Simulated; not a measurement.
Consider the formal loss of a carbene: `C/C=C(\F)CF` → `C=C(F)CF` + `[CH2]` (triplet).

Program: an electronic-structure code. Geometries: PBE0-D4/def2-TZVP. ΔE: electronic, gas phase. CCSD(T)/CBS is the MP2 limit (def2-TZVPP, def2-QZVPP) plus CCSD(T) − MP2 in def2-TZVPP, frozen cores. This one scheme is used for every species. DFT in def2-TZVPP. Triplets are unrestricted, without spin–orbit coupling. One conformer a species, not always the lowest.

`C/C=C(\F)CF`:

Z-matrix (Å, degrees):
```
C
C 1 1.489
H 1 1.094 2 110.8
H 1 1.094 2 110.8 3 118.4
H 1 1.090 2 111.7 3 -120.8
C 2 1.319 1 125.3 3 120.6
H 2 1.084 1 119.1 3 -59.4
C 6 1.490 2 128.2 1 -180.0
F 6 1.348 2 122.0 1 -0.0
F 8 1.372 6 111.0 2 -0.1
H 8 1.096 6 110.0 2 120.3
H 8 1.096 6 110.0 2 -120.4
```

`C=C(F)CF`:

Cartesian coordinates in Å:
```
C -1.393 -0.214 -0.009
C -0.238 0.320 0.332
F -0.154 1.304 1.242
C 1.121 -0.022 -0.174
F 1.058 -1.025 -1.106
H -1.412 -1.003 -0.745
H -2.316 0.128 0.438
H 1.579 0.861 -0.634
H 1.756 -0.348 0.657
```

`[CH2]` (triplet):

Cartesian coordinates in Å:
```
C -0.105 -0.185 -0.176
H -0.678 -0.110 0.735
H 0.782 0.296 -0.559
```

CCSD(T)/CBS gives +444.5 kJ/mol.

Another level gave +423.1 kJ/mol. Which?
A. BLYP-D4/def2-TZVPP
B. r2SCAN0/def2-TZVPP
C. SCS-MP2/def2-TZVPP
D. r2SCAN-D4/def2-TZVPP

D. r2SCAN-D4 423.1, SCS-MP2/def2-TZVPP 446.8, BLYP-D4 436.9, r2SCAN0 417.6 kJ/mol.

Largest T1 diagnostic among the species: 0.012.

The D4 term adds +8.8 kJ/mol with B3LYP and +4.8 kJ/mol with PBE0; it sums over pairs of atoms, weighted by their polarisabilities, and B3LYP, whose exchange is more repulsive, gets the larger term. Leaving LDA and LC-ωPBE aside and taking each functional with its dispersion term where it has one, the values, not all of them listed here, spread over 36.2 kJ/mol, from r2SCAN0-D4 to ωB97X-V. LDA lies +75.0 kJ/mol from PBE without D4.

B3LYP here is the variant with VWN-RPA as its local correlation; programs differ in this.

CCSD(T)/CBS has its own doubt, a few kJ/mol and more with outer-core shells, so smaller differences from it don't rank the levels.

Wall-clock times of runs on species here (3 to 12 atoms): LC-wPBE/def2-TZVPP single point, 0.55 s on 2 threads; PBE0-D4/def2-TZVPP single point (3 runs), 0.5 to 4.9 s each on 2 to 4 threads; r2SCAN0-D4/def2-TZVPP single point (3 runs), 0.81 to 8.5 s each on 2 to 4 threads; wB97X-V/def2-TZVPP single point (3 runs), 0.96 to 13 s each on 2 to 4 threads; MP2/def2-QZVPP single point (2 runs), 24 to 45 s each on 2 to 4 threads; CCSD(T)/def2-TZVPP single point (3 runs), 1 s to 8.4 min each on 2 to 4 threads. The processor was AMD EPYC 7R13 (where recorded). Some hosts were shared with other jobs. The program was a development build.
